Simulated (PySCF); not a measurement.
Geometries of 3 isomers of C4H9P, from PySCF, PBE0-D3(BJ)/def2-SVP geometry optimisation, gas phase. One conformer each, no zero-point energy, no frequencies.

Question: Which is lowest in electronic energy at this level?
A.
```xyz
14
angstrom
C     -1.649   -0.684    0.439
C     -0.867    0.042   -0.655
C      0.440    0.611   -0.178
C      1.511   -0.388    0.148
P      0.783    2.248    0.031
H     -2.581   -1.107    0.035
H     -1.912    0.009    1.253
H     -1.073   -1.514    0.877
H     -0.662   -0.664   -1.481
H     -1.491    0.847   -1.074
H      1.739   -1.008   -0.737
H      2.441    0.091    0.485
H      1.179   -1.082    0.939
H     -0.490    2.758   -0.398
```
B.
```xyz
14
angstrom
C     -2.103    0.048    0.016
C     -0.808   -0.516   -0.550
P      0.457   -0.843    0.783
C      1.393    0.756    0.731
C      2.008   -0.332   -0.090
H     -1.937    1.028    0.490
H     -2.861    0.180   -0.771
H     -2.532   -0.618    0.782
H     -0.383    0.160   -1.311
H     -0.998   -1.480   -1.054
H      0.926    1.596    0.206
H      1.899    1.049    1.657
H      1.968   -0.243   -1.181
H      2.935   -0.789    0.273
```
C.
```xyz
14
angstrom
C      2.117   -0.564   -0.076
C      0.994   -0.934    0.549
P     -0.438    0.106    0.971
C     -0.210    1.537   -0.170
C     -1.761   -0.828    0.072
H      2.949   -1.262   -0.207
H      2.261    0.444   -0.474
H      0.924   -1.959    0.938
H      0.620    2.168    0.183
H     -1.123    2.151   -0.148
H     -0.010    1.225   -1.208
H     -1.530   -0.967   -0.996
H     -1.890   -1.816    0.539
H     -2.714   -0.287    0.170
```

Answer: B. That is `CCP1CC1`, 3.0 kcal/mol below the next.

```json
{"SMILES": "CCP1CC1", "atoms numbered as above": "[CH3:1][CH2:2][P:3]1[CH2:4][CH2:5]1", "E (Eh)": "-498.63889", "relative (kcal/mol)": "0.0", "relative (kJ/mol)": "0.0", "dipole (D)": "1.29"}
{"SMILES": "C=CP(C)C", "atoms numbered as above": "[CH2:1]=[CH:2][P:3]([CH3:4])[CH3:5]", "E (Eh)": "-498.63409", "relative (kcal/mol)": "3.0", "relative (kJ/mol)": "12.6", "dipole (D)": "1.18"}
{"SMILES": "[H]/P=C(/C)CC", "atoms numbered as above": "[H]/[P:5]=[C:3](\\[CH2:2][CH3:1])[CH3:4]", "E (Eh)": "-498.63310", "relative (kcal/mol)": "3.6", "relative (kJ/mol)": "15.2", "dipole (D)": "1.93"}
```

As drawn, the lowest has a three-membered ring, which the highest lacks.

Run times: 3 timed runs behind this (PBE0-D3(BJ)/def2-SVP geometry optimisation; inputs of 14 atoms) took 37 to 47 s of wall time each, on one thread of various Arm Neoverse and Intel Xeon processors. The hosts were shared with other jobs, which can slow a run.
